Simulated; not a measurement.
Input file:

```yaml
crystal:
  periodic: [false, false, false]
  atoms:
    - {symbol: Si, position_ang: [0.000000, 0.000000, 0.000000]}
    - {symbol: B, position_ang: [0.000000, 0.000000, 3.613000]}
basis:
  gaussian: {orbitals: cc-pVDZ}
magnetization: {spin_polarized: true, initial_magnetization: 1}
hamiltonian: {xc: {name: B3LYP}}
```

```sh
$ dft run in.yaml --threads 1 --pin off --events-out ev --progress --plain --max-ram 2393MiB
```

Output:

```
318 factors; integrals over basis functions are off by at most 3.5e-4 eV
mean field evaluation 1: about -8545.2707 eV, gradient 4.7e0 eV
mean field evaluation 2: about -8534.2331 eV, gradient 2.9e1 eV
mean field evaluation 4: about -8545.6663 eV, gradient 6.6e-1 eV
mean field evaluation 8: about -8545.6542 eV, gradient 5.2e-2 eV
mean field evaluation 16: about -8545.9564 eV, gradient 1.0e-5 eV
mean field evaluation 32: about -8546.0189 eV, gradient 6.4e-6 eV
mean field evaluation 64: about -8545.8898 eV, gradient 2.6e0 eV
mean field evaluation 96: about -8545.2569 eV, gradient 3.2e-4 eV
mean field evaluation 128: about -8545.8507 eV, gradient 3.7e-2 eV
mean field evaluation 160: about -8545.8353 eV, gradient 4.1e-2 eV
mean field evaluation 192: about -8545.8353 eV, gradient 4.1e-1 eV
mean field evaluation 224: about -8545.7855 eV, gradient 3.7e-1 eV
mean field -8546.01892317 eV, -314.0604027267 hartree, gradient 2.1e-6 eV, S^2 1.663864; 22 other end points of the search recorded, 0 dependent functions left out
reference -8546.01911817 eV, -314.0604098928 hartree; 10, 9 occupied and 22, 23 virtual orbitals, 318 factors
Total energy: -8546.01911817 eV, -314.0604098928 hartree
```

Ran on 1 thread of Arm Neoverse V1, shared host: 11 s wall, 0.15 GiB peak host memory.
